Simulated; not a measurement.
Input file:

```yaml
crystal:
  periodic: [false, false, false]
  atoms:
    - {symbol: Zr, position_ang: [0.000000, -0.300016, 0.000000]}
    - {symbol: N, position_ang: [0.000000, 0.976983, -1.477033]}
    - {symbol: N, position_ang: [0.000000, 0.976983, 1.477033]}
basis:
  gaussian: {orbitals: def2-SVP}
total_charge: 1
magnetization: {spin_polarized: true, initial_magnetization: 3}
correlation: {method: ccsd_t, electrons: outside_noble_gas}
```

```sh
$ dft run in.yaml --threads 1 --pin off --events-out ev --progress --plain --max-ram 2816MiB --backend cpu
```

Log:

```
610 factors; integrals over basis functions are off by at most 6.7e-4 eV
mean field evaluation 1: about -4199.4986 eV, gradient 4.4e1 eV
mean field evaluation 2: about -4199.5061 eV, gradient 4.4e1 eV
mean field evaluation 4: about -4213.1867 eV, gradient 7.2e0 eV
mean field evaluation 8: about -4215.0819 eV, gradient 6.6e-1 eV
mean field evaluation 16: about -4215.2281 eV, gradient 1.8e-1 eV
mean field evaluation 32: about -4216.0691 eV, gradient 1.4e-1 eV
mean field evaluation 64: about -4175.2532 eV, gradient 9.6e1 eV
mean field evaluation 96: about -4212.0943 eV, gradient 2.9e0 eV
mean field evaluation 128: about -4213.6594 eV, gradient 1.3e-1 eV
mean field evaluation 160: about -4214.6395 eV, gradient 1.1e0 eV
...
mean field evaluation 1504: about -4209.6066 eV, gradient 3.9e-3 eV
mean field evaluation 1536: about -4209.4218 eV, gradient 1.1e-3 eV
mean field evaluation 1568: about -4214.2899 eV, gradient 1.4e-1 eV
mean field evaluation 1600: about -4214.1438 eV, gradient 2.4e-1 eV
mean field evaluation 1632: about -4213.8074 eV, gradient 1.8e0 eV
mean field evaluation 1664: about -4213.7749 eV, gradient 1.4e-4 eV
mean field evaluation 1696: about -4213.4224 eV, gradient 7.8e-1 eV
mean field evaluation 1728: about -4215.2194 eV, gradient 5.8e-2 eV
mean field evaluation 1760: about -4214.3851 eV, gradient 6.0e-2 eV
mean field -4216.07099884 eV, -154.9377514519 hartree, gradient 1.7e-6 eV, S^2 5.144898; 50 other end points of the search recorded, 0 dependent functions left out
determinant -4216.07099884 eV, -154.9377514519 hartree, with singles and doubles -4224.83092420 eV, -155.2596727710 hartree
determinant -4215.82112976 eV, -154.9285689325 hartree, with singles and doubles -4224.66440044 eV, -155.2535531358 hartree
determinant -4215.49150615 eV, -154.9164554884 hartree, with singles and doubles -4224.36711549 eV, -155.2426281155 hartree
determinant -4215.33267717 eV, -154.9106186310 hartree, with singles and doubles -4224.39338811 eV, -155.2435936165 hartree
determinant -4215.31172026 eV, -154.9098484788 hartree, with singles and doubles -4224.12241859 eV, -155.2336356702 hartree
determinant -4215.30295960 eV, -154.9095265303 hartree, with singles and doubles -4224.22529739 eV, -155.2374163963 hartree
determinant -4215.27235452 eV, -154.9084018142 hartree, with singles and doubles -4224.08526934 eV, -155.2322704605 hartree
determinant -4215.22903906 eV, -154.9068100007 hartree, with singles and doubles -4224.18135455 eV, -155.2358015266 hartree
determinant -4215.11310219 eV, -154.9025493991 hartree, with singles and doubles -4224.25585174 eV, -155.2385392480 hartree
determinant -4215.07635026 eV, -154.9011987908 hartree, with singles and doubles -4223.74351631 eV, -155.2197112681 hartree
determinant -4215.01368627 eV, -154.8988959315 hartree, with singles and doubles -4223.34247402 eV, -155.2049732357 hartree
determinant -4214.88183372 eV, -154.8940504397 hartree, with singles and doubles -4222.85048610 eV, -155.1868930133 hartree
determinant -4214.86362103 eV, -154.8933811357 hartree, with singles and doubles -4223.19547966 eV, -155.1995712929 hartree
determinant -4214.62702204 eV, -154.8846862830 hartree, with singles and doubles -4222.29334368 eV, -155.1664184070 hartree
determinant -4214.39238692 eV, -154.8760636016 hartree, with singles and doubles -4222.82420581 eV, -155.1859272306 hartree
determinant -4214.29360081 eV, -154.8724332789 hartree, with singles and doubles -4224.09397978 eV, -155.2325905631 hartree
determinant -4214.20887573 eV, -154.8693196896 hartree, with singles and doubles -4222.19855844 eV, -155.1629351136 hartree
determinant -4214.20424423 eV, -154.8691494853 hartree, with singles and doubles -4224.05106002 eV, -155.2310132910 hartree
determinant -4214.09906151 eV, -154.8652840917 hartree, with singles and doubles -4221.94544184 eV, -155.1536332504 hartree
determinant -4213.84767481 eV, -154.8560458007 hartree, with singles and doubles -4221.50137527 eV, -155.1373141046 hartree
determinant -4213.77494677 eV, -154.8533730944 hartree, with singles and doubles -4221.93628920 eV, -155.1532968969 hartree
determinant -4213.71966430 eV, -154.8513415013 hartree, with singles and doubles -4222.25330566 eV, -155.1649470370 hartree
determinant -4213.71106116 eV, -154.8510253417 hartree, with singles and doubles -4221.86526791 eV, -155.1506869126 hartree
determinant -4213.70817623 eV, -154.8509193226 hartree, with singles and doubles -4221.62701090 eV, -155.1419311291 hartree
determinant -4213.68771657 eV, -154.8501674438 hartree, with singles and doubles -4221.96274687 eV, -155.1542691985 hartree
determinant -4213.66536055 eV, -154.8493458752 hartree, with singles and doubles -4221.69737374 eV, -155.1445169157 hartree
determinant -4213.47018213 eV, -154.8421732005 hartree, with singles and doubles -4221.55150511 eV, -155.1391563425 hartree
determinant -4213.44069449 eV, -154.8410895499 hartree, with singles and doubles -4222.81900187 eV, -155.1857359891 hartree
determinant -4212.88902839 eV, -154.8208161948 hartree, with singles and doubles -4221.34223404 eV, -155.1314657726 hartree
determinant -4212.65994183 eV, -154.8123974188 hartree, with singles and doubles -4220.36261014 eV, -155.0954652580 hartree
determinant -4216.07099884 eV, -154.9377514519 hartree, with singles and doubles -4224.88590151 eV, -155.2616931498 hartree
determinant -4215.82112976 eV, -154.9285689325 hartree, with singles and doubles -4224.75059585 eV, -155.2567207589 hartree
determinant -4215.49150615 eV, -154.9164554884 hartree, with singles and doubles -4224.47374898 eV, -155.2465468238 hartree
determinant -4215.33267717 eV, -154.9106186310 hartree, with singles and doubles -4224.44104229 eV, -155.2453448752 hartree
6 core orbitals not correlated: weight in the atoms' cores, before any rotation towards them, 0.955 or more for the frozen orbitals, at most 0.037 for the correlated occupied ones
reference -4216.07099884 eV, -154.9377514519 hartree; 8, 5 occupied and 45, 48 virtual orbitals, 610 factors
second order -6.86796327 eV of doubles, -0.00000000 eV of singles
cycle   1  -8.81490423 eV  change   -1.6e-6 eV  update   4.5e-6
perturbative correction -0.45784564 eV, -0.0168255170 hartree
Total energy: -4225.34374871 eV, -155.2785187243 hartree
```

Ran on 1 thread of AMD EPYC 7R13, shared host: 55 s wall, 0.28 GiB peak host memory.
